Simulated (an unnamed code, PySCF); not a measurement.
Complex: HF (SMILES F) (first 2 atoms) with HF (SMILES F); geometry from B3LYP-D3(BJ)/def2-TZVP, rigid monomers moved along the line of their centres of mass till F1···H4 is 2.52 Å.
(charge 0, multiplicity 1):
| atom | x (Å) | y (Å) | z (Å) |
|---|---|---|---|
| F | -0.0019 | -0.0457 | 0.2412 |
| H | -0.5306 | -0.7020 | -0.1468 |
| F | -0.1707 | -0.4023 | 3.6556 |
| H | -0.0255 | -0.1805 | 2.7623 |

Interaction energies are E(AB) − E(A) − E(B) at the monomers' geometry in the complex; basis-set methods are counterpoise corrected.

Correlated levels freeze the cores. CBS: X⁻³ extrapolation of the correlation energy, Hartree–Fock from the larger set. Rows in 6-31G* carry no dispersion term and start afresh at each structure (6-31G* with six Cartesian d functions).

Run with the unnamed code (Gaussian basis) for Hartree–Fock, density functionals and correlated methods; PySCF for 6-31G* rows, the dispersion terms. Each number belongs to the level named beside it.

Task: Estimate the interaction energy that HF/6-31G* returns for this input.

Result: -2.9 kcal/mol

The unnamed code is a quantum-chemistry and plane-wave program.
